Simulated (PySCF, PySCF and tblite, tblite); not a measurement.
# C₄H₈O₂: conformers and averaged spectra

Which conformers does C₄H₈O₂ (`C=COCOC`) populate, and what do their averaged NMR parameters look like?

Programs: PySCF 2.14.0 with density-fitted response routines of our own, and tblite 0.8.0. All values are computed, except where a source is named. Atoms count from 0 throughout.

## 1. The molecule as given

14 atoms, charge 0, multiplicity 1; geometry from: MMFF94s geometry.

Bonds of the start (Å): C0–C1 1.34, C0–H6 1.08, C0–H7 1.09, C1–H8 1.10, C1–O2 1.35, C3–H10 1.10, C3–H9 1.08, C3–O4 1.43, C5–H11 1.09, C5–H12 1.10, C5–H13 1.09, O2–C3 1.45, O4–C5 1.42.

## 2. GFN2-xTB relaxation, conformer 1

Job settings and geometry (Å):

```
{"job": {"xc": "GFN2-xTB", "basis": "xTB", "kind": "relax"}, "charge": 0, "multiplicity": 1}
C      2.185500     0.225200     0.005300
C      1.477800    -0.908500     0.065800
O      0.220300    -1.180600    -0.342800
C     -0.514600    -0.130500    -1.016100
O     -0.904600     0.937100    -0.148700
C     -1.820800     0.513300     0.843700
H      3.188700     0.277400     0.393900
H      1.776300     1.145500    -0.409100
H      1.909000    -1.812300     0.520300
H      0.069900     0.263300    -1.836800
H     -1.413100    -0.588500    -1.453500
H     -2.721400     0.087800     0.395200
H     -1.355000    -0.215500     1.524000
H     -2.098800     1.385900     1.436600
```

Command:

```
$ OMP_NUM_THREADS=1 python ens_run.py task.json out
```

One launch serves the whole session.

The program printed:

```text
step      E/eV     max force
  0    -564.11994    1.536
  1    -564.18562    0.735
  2    -564.20051    0.579
  3    -564.21296    0.319
  4    -564.22677    0.282
  5    -564.23297    0.235
  6    -564.23722    0.101
  7    -564.23805    0.067
  8    -564.23848    0.050
  9    -564.23878    0.053
 10    -564.23902    0.043
 11    -564.23918    0.041
 12    -564.23935    0.040
 13    -564.23959    0.054
 14    -564.23992    0.053
 15    -564.24023    0.049
 16    -564.24044    0.044
 17    -564.24059    0.035
 18    -564.24059    0.035
 19    -564.24066    0.029
 20    -564.24082    0.038
 21    -564.24088    0.033
 22    -564.24095    0.038
 23    -564.24104    0.022
 24    -564.24109    0.025
 25    -564.24118    0.024
 26    -564.24126    0.026
 27    -564.24134    0.025
 28    -564.24143    0.035
 29    -564.24157    0.042
 30    -564.24173    0.040
 31    -564.24188    0.031
 32    -564.24201    0.028
 33    -564.24216    0.034
 34    -564.24238    0.044
 35    -564.24264    0.050
 36    -564.24285    0.034
 37    -564.24295    0.023
 38    -564.24300    0.019
 39    -564.24306    0.021
 40    -564.24313    0.021
 41    -564.24318    0.017
 42    -564.24322    0.015
 43    -564.24325    0.019
 44    -564.24330    0.019
 45    -564.24334    0.019
 46    -564.24337    0.017
 47    -564.24340    0.013
 48    -564.24342    0.013
 49    -564.24343    0.010
 50    -564.24344    0.008
 51    -564.24345    0.007
 52    -564.24345    0.006
 53    -564.24346    0.005
 54    -564.24346    0.004
 55    -564.24346    0.006
 56    -564.24347    0.008
 57    -564.24348    0.009
 58    -564.24348    0.009
 59    -564.24349    0.007
 60    -564.24349    0.006
 61    -564.24349    0.005
 62    -564.24350    0.006
 63    -564.24350    0.004
 64    -564.24350    0.005
 65    -564.24350    0.005
 66    -564.24351    0.006
 67    -564.24351    0.004
 68    -564.24351    0.005
 69    -564.24352    0.005
 70    -564.24352    0.006
 71    -564.24353    0.007
 72    -564.24353    0.006
 73    -564.24354    0.005
 74    -564.24354    0.005
 75    -564.24354    0.005
 76    -564.24355    0.008
 77    -564.24355    0.009
 78    -564.24355    0.006
 79    -564.24356    0.004
```

Hardware: 1 thread of Arm Neoverse V1, shared host.

Gain 0.124 eV; displacement 0.08 Å root mean square.

**GFN2-xTB relaxation, conformer 2**

Job settings and geometry (Å):

```
{"job": {"xc": "GFN2-xTB", "basis": "xTB", "kind": "relax"}, "charge": 0, "multiplicity": 1}
C      2.669800     0.452700    -0.485100
C      1.459900     0.219400     0.043400
O      0.534800    -0.544800    -0.590300
C     -0.477100    -1.049700     0.279600
O     -1.344600    -0.058000     0.828400
C     -2.152600     0.533300    -0.193900
H      3.391300     1.072300     0.028500
H      2.935400     0.050400    -1.447800
H      1.163300     0.617500     1.010700
H     -1.070000    -1.800900    -0.257800
H     -0.004300    -1.586600     1.122900
H     -2.771900    -0.226000    -0.679100
H     -2.810700     1.270500     0.290300
H     -1.523800     1.049500    -0.933100
```

The program printed:

```text
step      E/eV     max force
  0    -564.06393    1.417
  1    -564.11058    1.165
  2    -564.13132    0.360
  3    -564.14157    0.311
  4    -564.15429    0.252
  5    -564.16048    0.228
  6    -564.16418    0.110
  7    -564.16552    0.094
  8    -564.16664    0.117
  9    -564.16749    0.100
 10    -564.16817    0.061
 11    -564.16878    0.064
 12    -564.16963    0.091
 13    -564.17082    0.130
 14    -564.17208    0.113
 15    -564.17299    0.070
 16    -564.17359    0.070
 17    -564.17404    0.070
 18    -564.17440    0.060
 19    -564.17466    0.037
 20    -564.17466    0.037
 21    -564.17477    0.032
 22    -564.17509    0.039
 23    -564.17520    0.050
 24    -564.17548    0.069
 25    -564.17596    0.073
 26    -564.17629    0.051
 27    -564.17664    0.047
 28    -564.17695    0.049
 29    -564.17726    0.049
 30    -564.17758    0.053
 31    -564.17791    0.058
 32    -564.17826    0.056
 33    -564.17867    0.059
 34    -564.17925    0.072
 35    -564.18008    0.086
 36    -564.18106    0.084
 37    -564.18199    0.071
 38    -564.18277    0.079
 39    -564.18360    0.075
 40    -564.18481    0.096
 41    -564.18615    0.092
 42    -564.18698    0.077
 43    -564.18753    0.057
 44    -564.18810    0.066
 45    -564.18860    0.069
 46    -564.18919    0.093
 47    -564.18978    0.079
 48    -564.19024    0.042
 49    -564.19059    0.042
 50    -564.19083    0.036
 51    -564.19100    0.028
 52    -564.19114    0.026
 53    -564.19125    0.028
 54    -564.19135    0.028
 55    -564.19147    0.032
 56    -564.19164    0.033
 57    -564.19185    0.039
 58    -564.19202    0.031
 59    -564.19211    0.035
 60    -564.19216    0.013
 61    -564.19218    0.012
 62    -564.19220    0.011
 63    -564.19222    0.011
 64    -564.19224    0.011
 65    -564.19226    0.010
 66    -564.19229    0.011
 67    -564.19230    0.009
 68    -564.19231    0.008
 69    -564.19233    0.007
 70    -564.19235    0.008
 71    -564.19237    0.008
 72    -564.19238    0.009
 73    -564.19239    0.009
 74    -564.19240    0.009
 75    -564.19242    0.009
 76    -564.19245    0.013
 77    -564.19248    0.015
 78    -564.19251    0.015
 79    -564.19256    0.014
 80    -564.19261    0.014
 81    -564.19266    0.015
 82    -564.19269    0.012
 83    -564.19271    0.010
 84    -564.19272    0.011
 85    -564.19275    0.010
 86    -564.19277    0.011
 87    -564.19279    0.011
 88    -564.19280    0.009
 89    -564.19281    0.009
 90    -564.19283    0.009
 91    -564.19284    0.008
 92    -564.19285    0.009
 93    -564.19286    0.009
 94    -564.19286    0.008
 95    -564.19288    0.009
 96    -564.19289    0.007
 97    -564.19289    0.005
 98    -564.19290    0.004
 99    -564.19290    0.003
```

Relaxing gained 0.129 eV and moved the atoms by 0.26 Å on average (rms).

GFN2-xTB relaxation, conformer 3:

Job settings and geometry (Å):

```
{"job": {"xc": "GFN2-xTB", "basis": "xTB", "kind": "relax"}, "charge": 0, "multiplicity": 1}
C      2.468100    -0.244000     0.239100
C      1.674600     0.755800    -0.213000
O      0.406100     0.697300    -0.664900
C     -0.242000    -0.566800    -0.710800
O     -1.567800    -0.484200    -1.221500
C     -2.427300     0.262000    -0.377000
H      3.470000    -0.020500     0.571900
H      2.149300    -1.271100     0.288100
H      2.033200     1.775400    -0.237300
H      0.309200    -1.244000    -1.365700
H     -0.285500    -1.021600     0.298000
H     -2.477100    -0.200000     0.619200
H     -2.090000     1.301500    -0.283100
H     -3.421600     0.259900    -0.811500
```

The program printed:

```text
step      E/eV     max force
  0    -564.04417    1.847
  1    -564.08124    1.616
  2    -564.10644    0.327
  3    -564.11418    0.263
  4    -564.12628    0.235
  5    -564.12988    0.169
  6    -564.13307    0.109
  7    -564.13468    0.106
  8    -564.13571    0.072
  9    -564.13614    0.048
 10    -564.13638    0.046
 11    -564.13654    0.039
 12    -564.13654    0.039
 13    -564.13661    0.039
 14    -564.13677    0.026
 15    -564.13686    0.031
 16    -564.13699    0.035
 17    -564.13712    0.040
 18    -564.13729    0.038
 19    -564.13744    0.029
 20    -564.13757    0.031
 21    -564.13766    0.026
 22    -564.13774    0.026
 23    -564.13782    0.024
 24    -564.13789    0.020
 25    -564.13793    0.011
 26    -564.13794    0.011
 27    -564.13796    0.010
 28    -564.13797    0.014
 29    -564.13799    0.016
 30    -564.13801    0.011
 31    -564.13802    0.011
 32    -564.13803    0.009
 33    -564.13804    0.014
 34    -564.13806    0.014
 35    -564.13807    0.011
 36    -564.13809    0.010
 37    -564.13811    0.012
 38    -564.13814    0.015
 39    -564.13818    0.019
 40    -564.13824    0.026
 41    -564.13829    0.024
 42    -564.13834    0.015
 43    -564.13836    0.010
 44    -564.13837    0.009
 45    -564.13838    0.008
 46    -564.13839    0.007
 47    -564.13840    0.009
 48    -564.13841    0.009
 49    -564.13842    0.009
 50    -564.13843    0.010
 51    -564.13844    0.012
 52    -564.13845    0.011
 53    -564.13846    0.008
 54    -564.13848    0.009
 55    -564.13849    0.012
 56    -564.13852    0.016
 57    -564.13855    0.016
 58    -564.13856    0.009
 59    -564.13857    0.006
 60    -564.13857    0.005
 61    -564.13857    0.006
 62    -564.13858    0.005
 63    -564.13858    0.005
 64    -564.13859    0.005
 65    -564.13859    0.005
 66    -564.13859    0.007
 67    -564.13860    0.006
 68    -564.13860    0.005
 69    -564.13860    0.005
 70    -564.13861    0.005
 71    -564.13861    0.005
 72    -564.13862    0.005
 73    -564.13862    0.004
 74    -564.13862    0.005
 75    -564.13863    0.005
 76    -564.13863    0.004
 77    -564.13863    0.005
 78    -564.13863    0.004
```

Gain 0.094 eV; displacement 0.06 Å root mean square.

## 3. GFN2-xTB relaxation, conformer 4

Job settings and geometry (Å):

```
{"job": {"xc": "GFN2-xTB", "basis": "xTB", "kind": "relax"}, "charge": 0, "multiplicity": 1}
C      1.999300     0.941000     0.182200
C      2.046000    -0.306300    -0.286200
O      1.068300    -1.246900    -0.374900
C     -0.248000    -0.891500     0.079100
O     -0.897000     0.039800    -0.757700
C     -2.212900     0.333900    -0.313700
H      2.882600     1.566200     0.183800
H      1.080100     1.402600     0.542700
H      2.981400    -0.739300    -0.649000
H     -0.833000    -1.829000     0.095900
H     -0.203800    -0.532600     1.119000
H     -2.828100    -0.572800    -0.304200
H     -2.183100     0.777300     0.699900
H     -2.652500     1.057200    -0.999700
```

The program printed:

```text
step      E/eV     max force
  0    -563.99128    1.652
  1    -564.03827    0.681
  2    -564.05337    0.484
  3    -564.06320    0.364
  4    -564.07168    0.207
  5    -564.07581    0.155
  6    -564.07908    0.158
  7    -564.08053    0.081
  8    -564.08152    0.091
  9    -564.08228    0.076
 10    -564.08290    0.059
 11    -564.08343    0.067
 12    -564.08402    0.086
 13    -564.08466    0.084
 14    -564.08518    0.066
 15    -564.08551    0.047
 16    -564.08572    0.041
 17    -564.08589    0.041
 18    -564.08606    0.038
 19    -564.08606    0.038
 20    -564.08615    0.026
 21    -564.08629    0.029
 22    -564.08635    0.031
 23    -564.08650    0.033
 24    -564.08662    0.041
 25    -564.08676    0.024
 26    -564.08684    0.027
 27    -564.08691    0.023
 28    -564.08698    0.028
 29    -564.08705    0.023
 30    -564.08710    0.022
 31    -564.08716    0.019
 32    -564.08723    0.031
 33    -564.08732    0.034
 34    -564.08742    0.026
 35    -564.08750    0.020
 36    -564.08756    0.024
 37    -564.08762    0.032
 38    -564.08769    0.029
 39    -564.08773    0.017
 40    -564.08775    0.012
 41    -564.08777    0.014
 42    -564.08780    0.018
 43    -564.08783    0.019
 44    -564.08787    0.017
 45    -564.08792    0.019
 46    -564.08797    0.020
 47    -564.08803    0.018
 48    -564.08809    0.021
 49    -564.08813    0.017
 50    -564.08815    0.016
 51    -564.08817    0.012
 52    -564.08819    0.014
 53    -564.08821    0.010
 54    -564.08821    0.008
 55    -564.08822    0.007
 56    -564.08822    0.007
 57    -564.08823    0.009
 58    -564.08824    0.009
 59    -564.08824    0.006
 60    -564.08825    0.005
 61    -564.08825    0.007
 62    -564.08825    0.007
 63    -564.08826    0.007
 64    -564.08827    0.006
 65    -564.08827    0.006
 66    -564.08828    0.009
 67    -564.08829    0.010
 68    -564.08829    0.007
 69    -564.08830    0.003
```

The energy fell by 0.097 eV, and the atoms moved 0.07 Å (root mean square).

GFN2-xTB relaxation, conformer 5:

Job settings and geometry (Å):

```
{"job": {"xc": "GFN2-xTB", "basis": "xTB", "kind": "relax"}, "charge": 0, "multiplicity": 1}
C      3.015500    -0.333400    -0.042000
C      1.671700    -0.356700    -0.137300
O      0.970900     0.697300    -0.605600
C     -0.381900     0.744400    -0.122300
O     -1.173400    -0.338400    -0.612700
C     -2.520400    -0.247800    -0.172100
H      3.562200    -1.184900     0.318400
H      3.569300     0.555700    -0.337000
H      1.093900    -1.233400     0.142200
H     -0.377900     0.724400     0.988700
H     -0.816100     1.686100    -0.446400
H     -3.077700    -1.095400    -0.578900
H     -2.563200    -0.297900     0.932800
H     -2.973700     0.679500    -0.523700
```

The program printed:

```text
step      E/eV     max force
  0    -563.88280    1.986
  1    -563.94555    1.490
  2    -563.96809    0.388
  3    -563.97598    0.319
  4    -563.98488    0.195
  5    -563.98847    0.162
  6    -563.99238    0.138
  7    -563.99420    0.099
  8    -563.99544    0.110
  9    -563.99634    0.096
 10    -563.99728    0.069
 11    -563.99828    0.078
 12    -563.99947    0.101
 13    -564.00075    0.108
 14    -564.00196    0.090
 15    -564.00302    0.086
 16    -564.00396    0.080
 17    -564.00478    0.086
 18    -564.00545    0.069
 19    -564.00601    0.057
 20    -564.00659    0.069
 21    -564.00727    0.085
 22    -564.00805    0.096
 23    -564.00893    0.101
 24    -564.01004    0.118
 25    -564.01149    0.116
 26    -564.01316    0.097
 27    -564.01477    0.081
 28    -564.01607    0.086
 29    -564.01715    0.094
 30    -564.01817    0.087
 31    -564.01906    0.065
 32    -564.01974    0.064
 33    -564.02029    0.065
 34    -564.02074    0.074
 35    -564.02121    0.076
 36    -564.02191    0.065
 37    -564.02280    0.080
 38    -564.02372    0.090
 39    -564.02457    0.089
 40    -564.02521    0.099
 41    -564.02562    0.057
 42    -564.02606    0.051
 43    -564.02647    0.043
 44    -564.02658    0.033
 45    -564.02658    0.033
 46    -564.02663    0.028
 47    -564.02687    0.035
 48    -564.02696    0.034
 49    -564.02715    0.054
 50    -564.02757    0.065
 51    -564.02784    0.059
 52    -564.02817    0.045
 53    -564.02836    0.031
 54    -564.02847    0.023
 55    -564.02855    0.032
 56    -564.02869    0.039
 57    -564.02885    0.035
 58    -564.02902    0.039
 59    -564.02919    0.037
 60    -564.02943    0.042
 61    -564.02976    0.045
 62    -564.03009    0.053
 63    -564.03033    0.043
 64    -564.03047    0.032
 65    -564.03059    0.028
 66    -564.03071    0.028
 67    -564.03082    0.026
 68    -564.03091    0.023
 69    -564.03102    0.030
 70    -564.03114    0.038
 71    -564.03129    0.033
 72    -564.03144    0.030
 73    -564.03157    0.030
 74    -564.03170    0.034
 75    -564.03188    0.038
 76    -564.03211    0.034
 77    -564.03233    0.035
 78    -564.03250    0.033
 79    -564.03269    0.034
 80    -564.03291    0.036
 81    -564.03313    0.042
 82    -564.03332    0.033
 83    -564.03349    0.049
 84    -564.03367    0.052
 85    -564.03385    0.040
 86    -564.03407    0.028
 87    -564.03417    0.027
 88    -564.03426    0.026
 89    -564.03432    0.025
 90    -564.03438    0.021
 91    -564.03445    0.025
 92    -564.03453    0.023
 93    -564.03460    0.017
 94    -564.03464    0.017
 95    -564.03467    0.015
 96    -564.03471    0.015
 97    -564.03473    0.012
 98    -564.03475    0.011
 99    -564.03477    0.013
100    -564.03480    0.016
101    -564.03484    0.018
102    -564.03488    0.019
103    -564.03494    0.021
104    -564.03498    0.020
105    -564.03503    0.019
106    -564.03509    0.019
107    -564.03515    0.020
108    -564.03520    0.016
109    -564.03523    0.011
110    -564.03525    0.012
111    -564.03526    0.011
112    -564.03529    0.015
113    -564.03533    0.022
114    -564.03536    0.017
115    -564.03539    0.018
116    -564.03543    0.018
117    -564.03548    0.018
118    -564.03552    0.018
119    -564.03555    0.012
120    -564.03557    0.010
121    -564.03559    0.009
122    -564.03560    0.008
123    -564.03560    0.004
```

Hardware: 1 thread of Arm Neoverse V1, shared host.

Gain 0.153 eV; displacement 0.34 Å root mean square.

## 4. Shieldings, conformer 1: mPW1PW91/pcSseg-1 in dichloromethane

Job settings and geometry (Å):

```
{"job": {"xc": "mPW1PW91", "basis": "pcSseg-1", "solvent": "dichloromethane", "kind": "nmr", "pop": true}, "charge": 0, "multiplicity": 1}
C      2.112432     0.246059     0.039208
C      1.477191    -0.911928     0.057774
O      0.210514    -1.189128    -0.369712
C     -0.505757    -0.167495    -1.006765
O     -0.867227     0.888415    -0.179039
C     -1.779953     0.529094     0.837622
H      3.120336     0.309046     0.404345
H      1.660427     1.154793    -0.314355
H      1.925642    -1.819247     0.439836
H      0.087252     0.278123    -1.817212
H     -1.394771    -0.671181    -1.419734
H     -2.713464     0.152341     0.403933
H     -1.357911    -0.235072     1.496829
H     -1.975388     1.435708     1.405102
```

The program printed:

```text
coarse grid: 11480 points
cycle   1  E = -307.3880073451  dE =  7.769e-01  |g| = 6.900e-01  |ddm| = 3.131e+00
cycle   2  E = -307.3345703654  dE =  5.344e-02  |g| = 8.921e-01  |ddm| = 9.353e-01
cycle   3  E = -307.4732668835  dE = -1.387e-01  |g| = 7.597e-02  |ddm| = 5.604e-01
cycle   4  E = -307.4742187796  dE = -9.519e-04  |g| = 2.804e-02  |ddm| = 5.930e-02
cycle   5  E = -307.4743872991  dE = -1.685e-04  |g| = 7.295e-03  |ddm| = 2.239e-02
cycle   6  E = -307.4743971466  dE = -9.847e-06  |g| = 2.978e-03  |ddm| = 6.194e-03
final grid: 110224 points
cycle   7  E = -307.5345677865  dE = -3.052e-05  |g| = 1.052e-02  |ddm| = 2.302e-02
cycle   8  E = -307.5345419393  dE =  2.585e-05  |g| = 1.570e-02  |ddm| = 1.457e-02
cycle   9  E = -307.5345883355  dE = -4.640e-05  |g| = 1.131e-03  |ddm| = 9.387e-03
cycle  10  E = -307.5345886119  dE = -2.764e-07  |g| = 2.578e-04  |ddm| = 9.003e-04
cycle  11  E = -307.5345886208  dE = -8.871e-09  |g| = 1.289e-04  |ddm| = 2.208e-04
cycle  12  E = -307.5345886239  dE = -3.145e-09  |g| = 1.471e-05  |ddm| = 9.383e-05
cycle  13  E = -307.5345886239  dE = -3.479e-11  |g| = 5.571e-06  |ddm| = 1.266e-05
converged SCF energy = -307.5345886239

GIAO shielding tensors (ppm)
atom      isotropic    diamagn.    paramagn.     s11        s22        s33       span
  0 C       92.995     258.684    -165.689     -4.921    109.366    174.540    179.460
  1 C       27.416     250.160    -222.744    -83.370     59.300    106.318    189.688
  2 O      183.178     399.650    -216.472     93.016    167.033    289.485    196.469
  3 C       90.615     244.876    -154.261     61.111     92.284    118.450     57.339
  4 O      282.743     399.146    -116.403    223.373    296.870    327.987    104.614
  5 C      129.325     245.910    -116.585     93.430    111.511    183.035     89.605
  6 H       27.258      29.456      -2.198     25.460     26.376     29.938      4.477
  7 H       27.093      33.572      -6.479     23.966     25.972     31.340      7.374
  8 H       24.973      29.476      -4.503     21.783     26.041     27.096      5.314
  9 H       26.247      30.678      -4.431     22.865     25.835     30.040      7.175
 10 H       26.588      29.778      -3.191     21.714     26.759     31.291      9.577
 11 H       28.460      29.007      -0.547     24.779     26.070     34.531      9.752
 12 H       27.938      31.026      -3.087     23.349     26.942     33.524     10.175
 13 H       27.977      29.151      -1.174     24.119     25.810     34.001      9.882
```

It took 15 s on 1 thread of Arm Neoverse V1, shared host.

Key values: HOMO -7.00 eV, LUMO 0.78 eV; dipole 0.97 D.

## 5. Single-point energy, conformer 1: B3LYP/def2-SVP in dichloromethane

Changed since step 4:

```diff
@@ -1,2 +1,2 @@
-{"job": {"xc": "mPW1PW91", "basis": "pcSseg-1", "solvent": "dichloromethane", "kind": "nmr", "pop": true}, "charge": 0, "multiplicity": 1}
+{"job": {"xc": "B3LYP", "basis": "def2-SVP", "solvent": "dichloromethane", "kind": "sp"}, "charge": 0, "multiplicity": 1}
 C      2.112432     0.246059     0.039208
```

The program printed:

```text
coarse grid: 11480 points
cycle   1  E = -307.2488217701  dE =  7.167e-01  |g| = 7.210e-01  |ddm| = 3.727e+00
cycle   2  E = -307.1637472390  dE =  8.507e-02  |g| = 9.925e-01  |ddm| = 1.348e+00
cycle   3  E = -307.3467999632  dE = -1.831e-01  |g| = 8.422e-02  |ddm| = 8.203e-01
cycle   4  E = -307.3480791461  dE = -1.279e-03  |g| = 3.125e-02  |ddm| = 8.663e-02
cycle   5  E = -307.3483024675  dE = -2.233e-04  |g| = 8.774e-03  |ddm| = 3.222e-02
cycle   6  E = -307.3483178123  dE = -1.534e-05  |g| = 3.791e-03  |ddm| = 1.002e-02
cycle   7  E = -307.3483213654  dE = -3.553e-06  |g| = 6.705e-04  |ddm| = 3.573e-03
final grid: 110224 points
cycle   8  E = -307.4161410585  dE = -4.075e-05  |g| = 5.764e-03  |ddm| = 2.743e-02
cycle   9  E = -307.4161367056  dE =  4.353e-06  |g| = 7.566e-03  |ddm| = 9.882e-03
cycle  10  E = -307.4161485777  dE = -1.187e-05  |g| = 8.948e-04  |ddm| = 5.518e-03
cycle  11  E = -307.4161487428  dE = -1.651e-07  |g| = 1.486e-04  |ddm| = 9.385e-04
cycle  12  E = -307.4161487455  dE = -2.627e-09  |g| = 1.016e-04  |ddm| = 1.922e-04
cycle  13  E = -307.4161487478  dE = -2.334e-09  |g| = 1.692e-05  |ddm| = 9.262e-05
cycle  14  E = -307.4161487479  dE = -5.514e-11  |g| = 5.371e-06  |ddm| = 1.769e-05
converged SCF energy = -307.4161487479
```

It took 6 s on 1 thread of Arm Neoverse V1, shared host.

This run: HOMO -6.59 eV, LUMO 0.76 eV; dipole 0.94 D.

(Continued in part 2 of 4.)
